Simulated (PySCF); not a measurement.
Geometries of 2 isomers of C4H8O, from PySCF 2.14.0, PBE0-D3(BJ)/def2-SVP geometry optimisation, gas phase. One conformer each, no zero-point energy, no frequencies.

Question: Which is lower in electronic energy at this level?
A.
```xyz
13
angstrom
C      1.725    1.792   -0.398
C      0.843    1.027    0.244
C      0.250   -0.229   -0.303
O     -1.136   -0.209   -0.120
C     -1.763   -1.372   -0.555
H      2.154    2.683    0.067
H      2.055    1.554   -1.414
H      0.515    1.290    1.257
H      0.690   -1.104    0.227
H      0.515   -0.347   -1.375
H     -2.840   -1.270   -0.362
H     -1.393   -2.270   -0.019
H     -1.616   -1.545   -1.641
```
B.
```xyz
13
angstrom
C      0.511    1.309   -0.231
C      0.211   -0.074    0.318
C     -1.284   -0.377    0.421
C      0.892   -1.157   -0.485
O      1.594   -0.970   -1.442
H      0.120    1.414   -1.254
H      0.051    2.088    0.395
H      1.594    1.492   -0.278
H      0.640   -0.173    1.336
H     -1.769   -0.291   -0.565
H     -1.470   -1.394    0.801
H     -1.778    0.331    1.102
H      0.688   -2.200   -0.119
```

Answer: B. That is `CC(C)C=O`, 28.5 kcal/mol below the other.

```
  SMILES             atoms numbered as above      E (Eh)  relative (kcal/mol)  relative (kJ/mol)  dipole (D)
CC(C)C=O  [CH3:1][CH:2]([CH3:3])[CH:4]=[O:5]  -232.02223                  0.0                0.0        2.60
  C=CCOC   [CH2:1]=[CH:2][CH2:3][O:4][CH3:5]  -231.97689                 28.5              119.0        1.23
```

As drawn, the lower has a C=O bond, which the higher lacks; the higher has a C=C bond outside aromatic rings, which the lower lacks.

Of two timed runs behind this (PBE0-D3(BJ)/def2-SVP geometry optimisation; inputs of 13 atoms), the shorter took 36 s of wall time and the longer 44 s, on one thread (processor not recorded).
